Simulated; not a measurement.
Two isomers of C5H8: A = `C#CC(C)C`, B = `C=C/C=C\C`.

Gas-phase electronic energies from the program, PBE0-D4/def2-TZVP geometries. CBS: MP2 limit from def2 TZ/QZ plus the TZ coupled-cluster correction, frozen cores. Functionals use def2-TZVPP. B3LYP here is the variant with VWN-RPA as its local correlation; programs differ in this. One conformer a species, not always the lowest.

Which is lower in electronic energy at CCSD(T)/CBS, and by how much? (An estimate is asked.)

The program gave: B, by 57.0 kJ/mol.

Give E(B) − E(A) in kJ/mol with ωB97M-V, HF/def2-TZVPP, CCSD(T)/def2-SVP, CCSD(T)/def2-TZVPP, MP2/def2-TZVPP, B3LYP-D4, CCSD/def2-TZVPP. (Estimate.)

The calculation gave: ωB97M-V -57.6, HF/def2-TZVPP -60.2, CCSD(T)/def2-SVP -58.0, CCSD(T)/def2-TZVPP -56.9, MP2/def2-TZVPP -44.0, B3LYP-D4 -73.0, CCSD/def2-TZVPP -54.6. None reverses the order clearly.

Does the order hold for the free energy at 298.15 K (harmonic terms from PBE0-D4)? (Estimate.)

The program gave: Yes: G(B) − G(A) = -56.0 kJ/mol, for one conformer each.

Largest T1 diagnostic: 0.011.

Leaving LDA and LC-ωPBE aside and taking each functional with its dispersion term where it has one, the values, not all of them listed here, spread over 19.3 kJ/mol, from BLYP-D4 to ωB97M-V. From BLYP to BHLYP (50 % exact exchange), in def2-TZVPP and without D4, E(B) − E(A) moves by +8.6 kJ/mol.

Wall times of runs on species here (13 atoms): BLYP-D4/def2-TZVPP single point (2 runs), 1.8 to 2.2 s each; B3LYP-D4/def2-TZVPP single point (2 runs), 3.8 to 4.6 s each; wB97M-V/def2-TZVPP single point (2 runs), 9 to 11 s each; CCSD(T)/def2-TZVPP single point (2 runs), 2.5 to 3 min each. They ran on 4 threads of Arm Neoverse V1 or Arm Neoverse V2. The hosts were shared, and the program was a development build.
